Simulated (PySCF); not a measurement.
Match each property card to its molecule.

Structures:
1. `CC(=O)N(C)C`
2. `F[C@@H]1C[C@@H]2CC[C@H]1[C@@H](Cl)C2`
3. `O=COC1=COCCC1`
4. `[O-]c1occc1C1CC1`

Card P (geometry GFN2-xTB):
* Rotational constants A, B, C: 3.263, 1.277, 0.990 GHz
* Point group: Cs
* HOMO energy (PBE0/pcSseg-1): 0.42 eV
* 13C chemical shifts (computed TMS as zero) by class (GIAO PBE0/pcSseg-1): 175.4 (1 C), 115.5 (1 C), 110.1 (1 C), 78.7 (1 C), 12.1 (1 C), 9.5 (2 C) ppm
* Isotropic shieldings of nuclei other than C and H, by class (GIAO PBE0/pcSseg-1): 53 (1 O), 94 (1 O) ppm

Card Q (geometry GFN2-xTB):
- Rotational constants A, B, C: 1.893, 0.900, 0.813 GHz
- Dipole moment (PBE0/pcSseg-1): 2.07 D
- Point group: C1
- HOMO energy (PBE0/pcSseg-1): -8.29 eV
- Isotropic shieldings of nuclei other than C and H, by class (GIAO PBE0/pcSseg-1): 372 (1 F), 773 (1 Cl) ppm
- 13C chemical shifts (computed TMS as zero) by class (GIAO PBE0/pcSseg-1): 92.1 (1 C), 60.2 (1 C), 41.9 (1 C), 41.2 (1 C), 38.1 (1 C), 28.5 (1 C), 27.4 (1 C), 14.5 (1 C) ppm

Card R (geometry GFN2-xTB):
* Rotational constants A, B, C: 3.744, 1.118, 0.887 GHz
* 13C chemical shifts (computed TMS as zero) by class (GIAO PBE0/pcSseg-1): 162.3 (1 C), 145.7 (1 C), 138.5 (1 C), 67.1 (1 C), 27.9 (1 C), 24.8 (1 C) ppm
* Dipole moment (PBE0/pcSseg-1): 3.48 D
* Isotropic shieldings of nuclei other than C and H, by class (GIAO PBE0/pcSseg-1): -120 (1 O), 99 (1 O), 245 (1 O) ppm

Card S (geometry GFN2-xTB):
- Rotational constants A, B, C: 4.929, 3.499, 2.129 GHz
- Isotropic shieldings of nuclei other than C and H, by class (GIAO PBE0/pcSseg-1): 152 (1 N), -95 (1 O) ppm
- HOMO energy (PBE0/pcSseg-1): -6.85 eV
- Dipole moment (PBE0/pcSseg-1): 3.99 D
- 13C chemical shifts (computed TMS as zero) by class (GIAO PBE0/pcSseg-1): 169.9 (1 C), 38.1 (1 C), 34.7 (1 C), 23.6 (1 C) ppm

Species are written as SMILES; each is one conformer at its optimised geometry, gas phase, non-relativistic unless stated. Electronic properties by PySCF. NMR classes are plain means over equivalent atoms (diastereotopic ones count apart unless rotation or inversion swaps them), as if these changed places fast.

Task: Which card belongs to which structure?

Result: P = 4, Q = 2, R = 3, S = 1. What ties each card to its structure:
- 1 (card S), C4H9NO, monoisotopic mass 87.1 u, 6 heavy atoms: 4 C in 4 classes; the least shielded carbon (169.9 ppm) is an amide carbonyl carbon; an asymmetric top with C = 2.129 GHz, the highest such constant on the cards; dipole 3.99 D.
- 2 (card Q), C8H12ClF, monoisotopic mass 162.1 u, 10 heavy atoms: 8 C in 8 classes; the least shielded carbon (92.1 ppm) is an sp3 C–F carbon; an asymmetric top with C = 0.813 GHz, the lowest such constant on the cards; dipole 2.07 D.
- 3 (card R), C6H8O3, monoisotopic mass 128.0 u, 9 heavy atoms: 6 C in 6 classes; the least shielded carbon (162.3 ppm) is an ester carbonyl carbon; an asymmetric top with C = 0.887 GHz; dipole 3.48 D.
- 4 (card P), [C7H7O2]-, monoisotopic mass 123.0 u, 9 heavy atoms: 7 C in 6 classes; point group Cs; a HOMO at 0.42 eV for the only species of charge -1; the least shielded carbon (175.4 ppm) is an aromatic carbon bearing oxygen; an asymmetric top with C = 0.990 GHz.

Time and hardware: 4 timed runs behind this (PBE0/pcSseg-1 NMR shielding; inputs of 15 to 22 atoms) took 15 to 96 s of wall time each, on one thread of Arm Neoverse V2 (where recorded). Some hosts were shared, so the times are rough.
